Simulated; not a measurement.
in.yaml

```yaml
crystal:
  periodic: [false, false, false]
  atoms:
    - {symbol: Al, position_ang: [0.000000, -0.153504, 1.308389]}
    - {symbol: Al, position_ang: [0.000000, 0.153504, -1.308389]}
    - {symbol: H, position_ang: [0.000000, 1.143898, 2.282516]}
    - {symbol: H, position_ang: [0.000000, -1.143898, -2.282516]}
basis:
  gaussian: {orbitals: cc-pVTZ}
magnetization: {spin_polarized: true, initial_magnetization: 0}
hamiltonian: {xc: {name: wB97X-V}}
```

```sh
$ dft run in.yaml --threads 1 --pin off --events-out ev --progress --plain --max-ram 2393MiB
```

Q: Roughly how long does this take on 1 thread of Intel Xeon, shared host, and how much host memory?

A: 55 s wall and 0.31 GiB.

```
      + integral(e_c_pw_opposite_spin*poly(b97_u_opposite, cos0, cos1)) + vv10(b, c)
684 factors; their error is unknown
168 factors; integrals over basis functions are off by at most 2.8e-5 eV
mean field evaluation 1: about -13221.3090 eV, gradient 7.2e0 eV
mean field evaluation 2: about -13221.8520 eV, gradient 1.9e0 eV
mean field evaluation 4: about -13221.9049 eV, gradient 2.2e-1 eV
mean field evaluation 8: about -13221.9276 eV, gradient 2.1e-2 eV
mean field evaluation 16: about -13221.9276 eV, gradient 9.7e-6 eV
mean field evaluation 32: about -13221.9276 eV, gradient 6.3e-2 eV
mean field -13221.93723366 eV, -485.8972311860 hartree, gradient 2.0e-5 eV, S^2 0.181634; 6 other end points of the search recorded, 0 dependent functions left out
reference -13221.93723220 eV, -485.8972311323 hartree; 14, 14 occupied and 82, 82 virtual orbitals, 684 factors
Total energy: -13221.93723220 eV, -485.8972311323 hartree
```
